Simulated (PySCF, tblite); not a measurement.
Isomers of C5H9O (doublet state), one GFN2-xTB conformer each. Single-point energies are computed at B3LYP/pcH-1 (PySCF, gas phase, no added dispersion term), electronic only. GFN2-xTB treats the open shell by occupation alone, and not every SCF solution was tested for stability.

| SMILES | GFN2-xTB relative energy (kJ/mol) |
| --- | --- |
| [CH2]CCCC=O | 79.6 |
| OCC[C@@H]1[CH]C1 | 131.6 |
| COC[C@H]1[CH]C1 | 141.9 |
| CCC[CH]C=O | 0.0 |
| [CH2][C@H](O)CC=C | 122.3 |

Conformers: `[CH2:1][CH2:2][CH2:3][CH2:4][CH:5]=[O:6]` (doublet state) with H–C1–C2–C3 -154° and 35°, C1–C2–C3–C4 64°, C2–C3–C4–C5 74°, C3–C4–C5–O6 3°; `[OH:1][CH2:2][CH2:3][C@@H:4]1[CH:5][CH2:6]1` (doublet state) with H–O1–C2–C3 57°, O1–C2–C3–C4 63°, C2–C3–C4–C5 158°; `[CH3:1][O:2][CH2:3][C@H:4]1[CH:5][CH2:6]1` (doublet state) with C1–O2–C3–C4 180°, O2–C3–C4–C5 -155°; `[CH3:1][CH2:2][CH2:3][CH:4][CH:5]=[O:6]` (doublet state) with C1–C2–C3–C4 178°, C2–C3–C4–C5 143°, C3–C4–C5–O6 -3°; `[CH2:1][C@H:2]([OH:3])[CH2:4][CH:5]=[CH2:6]` (doublet state) with H–C1–C2–O3 24° and -164°, C1–C2–O3–H -55°, C1–C2–C4–C5 -179°, C2–C4–C5–C6 -112°.

Question: What does B3LYP/pcH-1 give for the same structures?

Answer: 
```csv
SMILES,B3LYP/pcH-1 E (Eh),B3LYP/pcH-1 (kJ/mol),GFN2-xTB (kJ/mol),point group
CCC[CH]C=O,-271.14931,0.0,0.0,C1
[CH2]CCCC=O,-271.12597,61.3,79.6,C1
[CH2][C@H](O)CC=C,-271.10134,125.9,122.3,C1
OCC[C@@H]1[CH]C1,-271.08032,181.1,131.6,C1
COC[C@H]1[CH]C1,-271.06844,212.3,141.9,C1
```

Both levels put the same isomer lowest; measured from each level's own lowest isomer, the values differ by up to 70.4 kJ/mol (COC[C@H]1[CH]C1: 141.9 against 212.3). As drawn, the highest has a three-membered ring, which the lowest lacks.

Question: What happens when harmonic zero-point energies from GFN2-xTB frequencies are added?

Answer: 
| SMILES | ZPE (kJ/mol) | electronic (kJ/mol) | with ZPE (kJ/mol) |
| --- | --- | --- | --- |
| CCC[CH]C=O | 329.7 | 0.0 | 0.0 |
| [CH2]CCCC=O | 324.1 | 61.3 | 55.7 |
| [CH2][C@H](O)CC=C | 322.3 | 125.9 | 118.5 |
| OCC[C@@H]1[CH]C1 | 330.4 | 181.1 | 181.8 |
| COC[C@H]1[CH]C1 | 328.1 | 212.3 | 210.7 |

The zero-point energies span 8.1 kJ/mol. The order is unchanged.

Wall-clock times with 15 atoms in the input: PySCF (5 runs), 41 to 86 s each. They ran on one thread of various Arm Neoverse and Intel Xeon processors. The hosts were shared with other jobs.
